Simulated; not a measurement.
Input (CCSD(T)/aug-cc-pVDZ):

Input:
```yaml
crystal:
  periodic: [false, false, false]
  atoms:
    - {symbol: C, position_ang: [-0.01960273, 0.53041536, 0.01007793]}
    - {symbol: O, position_ang: [0.02915470, -0.78887498, -0.01498868]}
    - {symbol: H, position_ang: [-1.06290528, 1.00482270, 0.02799415]}
    - {symbol: H, position_ang: [0.48134512, 1.04526317, 0.90330047]}
    - {symbol: H, position_ang: [0.46593892, 1.07842182, -0.87185278]}
basis:
  gaussian:
    orbitals: aug-cc-pVDZ
total_charge: -1
magnetization: {spin_polarized: false}
correlation: {method: ccsd_t, electrons: outside_noble_gas}
output: {forces: true}
```

End of the output:

```
mean field evaluation 16: about -3113.7141 eV, gradient 1.7e-1 eV
mean field -3113.71512263 eV, -114.4269202047 hartree, gradient 2.6e-6 eV, S^2 0.000000; 0 other end points of the search recorded, 0 dependent functions left out
2 core orbitals not correlated
reference -3113.71512263 eV, -114.4269202047 hartree; 7, 7 occupied and 64, 64 virtual orbitals, 708 factors
densities: 0.24 GiB planned
second order -10.29130945 eV of doubles, -0.00000000 eV of singles
coupled cluster: 0.18 GiB planned
cycle   1  -10.34686602 eV  change   -5.6e-2 eV  update   1.0e-1
cycle   2  -10.62827765 eV  change   -2.8e-1 eV  update   3.7e-2
cycle   3  -10.72464698 eV  change   -9.6e-2 eV  update   2.1e-2
cycle   4  -10.73515219 eV  change   -1.1e-2 eV  update   6.9e-3
cycle   5  -10.72977354 eV  change    5.4e-3 eV  update   3.9e-3
cycle   6  -10.72904558 eV  change    7.3e-4 eV  update   1.9e-3
cycle   7  -10.72946322 eV  change   -4.2e-4 eV  update   1.0e-3
cycle   8  -10.72941034 eV  change    5.3e-5 eV  update   6.0e-4
cycle   9  -10.72929120 eV  change    1.2e-4 eV  update   2.6e-4
cycle  10  -10.72941271 eV  change   -1.2e-4 eV  update   1.2e-4
cycle  11  -10.72938375 eV  change    2.9e-5 eV  update   5.8e-5
cycle  12  -10.72934523 eV  change    3.9e-5 eV  update   1.9e-5
cycle  13  -10.72935291 eV  change   -7.7e-6 eV  update   8.6e-6
cycle  14  -10.72934779 eV  change    5.1e-6 eV  update   3.9e-6
perturbative correction -0.36543386 eV, -0.0134294466 hartree
the calculation of the forces begins
Total energy: -3124.80990427 eV, -114.8346459099 hartree
Atom 0 at    -0.019603     0.530415     0.010078 Å, force    -0.057446     1.554395     0.029534 eV/Å
Atom 1 at     0.029155    -0.788875    -0.014989 Å, force     0.056019    -1.515781    -0.028800 eV/Å
Atom 2 at    -1.062905     1.004823     0.027994 Å, force    -0.172202    -0.019279     0.001134 eV/Å
Atom 3 at     0.481345     1.045263     0.903300 Å, force     0.088113    -0.012462     0.148685 eV/Å
Atom 4 at     0.465939     1.078422    -0.871853 Å, force     0.085516    -0.006873    -0.150553 eV/Å
Dipole moment:    -0.015962     0.431905     0.008206 e Å
```
